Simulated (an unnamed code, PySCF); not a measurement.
Molecule: C₄H₇O (charge 0, doublet). It need not be the lowest isomer of its formula. 
Structure (B3LYP-D3(BJ)/def2-TZVP (unnamed code) minimum search):
SMILES: CC[CH]C=O
```xyz
12

C     -2.1324    -0.2567    -0.0089
C     -0.8336     0.2921    -0.6231
C      0.3179    -0.6146    -0.4117
C      1.4949    -0.2370     0.2967
O      1.6679     0.8773     0.7952
H     -2.3837    -1.2361    -0.4206
H     -2.9630     0.4198    -0.2140
H     -2.0355    -0.3586     1.0726
H     -0.5978     1.2718    -0.2078
H     -0.9868     0.4204    -1.7022
H      0.2638    -1.6290    -0.7956
H      2.2785    -1.0100     0.3881
```
Charge 0, spin multiplicity 2.
Markedly spin-contaminated UHF reference, which strains HF, MP2 and, less, CCSD(T): CC[CH]C=O.

Quantity: enthalpy of formation at 298 K (from the atomisation energy, B3LYP-D3(BJ)/def2-TZVP harmonic zero-point and thermal terms from PySCF, and the atoms' enthalpies of formation in the G2/97 table; no spin-orbit terms, and no core term in the frozen-core levels), in kJ/mol. Correlated levels leave the core frozen unless marked. UHF or UKS for open shells. No spin-orbit coupling. No relativistic terms. The coupled-cluster limit lacks core correlation, which all-electron functionals hold. CBS(X,Y): correlation extrapolated as X^-3; Hartree-Fock from the larger set. [CCSD(T)-MP2]/basis is that difference in the basis named.

```json
[
 {"level": "HF/STO-3G", "program": "unnamed code", "enthalpy of formation at 298 K (kJ/mol)": "547.5", "minus last row": "583.3"},
 {"level": "HF-D3(BJ)/def2-TZVPD", "program": "PySCF + dftd3", "enthalpy of formation at 298 K (kJ/mol)": "1051.3", "minus last row": "1087.1"},
 {"level": "B3LYP-D4/def2-TZVPD", "program": "unnamed code + dftd4", "enthalpy of formation at 298 K (kJ/mol)": "-59.6", "minus last row": "-23.8"},
 {"level": "BHLYP-D4/def2-TZVPD", "program": "unnamed code + dftd4", "enthalpy of formation at 298 K (kJ/mol)": "91.6", "minus last row": "127.4"},
 {"level": "TPSSh-D4/def2-TZVPD", "program": "PySCF + dftd4", "enthalpy of formation at 298 K (kJ/mol)": "-76.6", "minus last row": "-40.8"},
 {"level": "LC-wPBE/def2-TZVPD", "program": "unnamed code", "enthalpy of formation at 298 K (kJ/mol)": "-56.0", "minus last row": "-20.2"},
 {"level": "MP2/cc-pVTZ", "program": "unnamed code", "enthalpy of formation at 298 K (kJ/mol)": "34.2", "minus last row": "70.0"},
 {"level": "SCS-MP2/STO-3G", "program": "unnamed code", "enthalpy of formation at 298 K (kJ/mol)": "72.7", "minus last row": "108.5"},
 {"level": "CCSD/cc-pVDZ", "program": "unnamed code", "enthalpy of formation at 298 K (kJ/mol)": "353.7", "minus last row": "389.5"},
 {"level": "RI-MP2/CBS(cc-pVTZ,cc-pVQZ)+[CCSD(T)-MP2]/cc-pVTZ", "program": "unnamed code", "enthalpy of formation at 298 K (kJ/mol)": "-35.8", "minus last row": "0.0"}
]
```
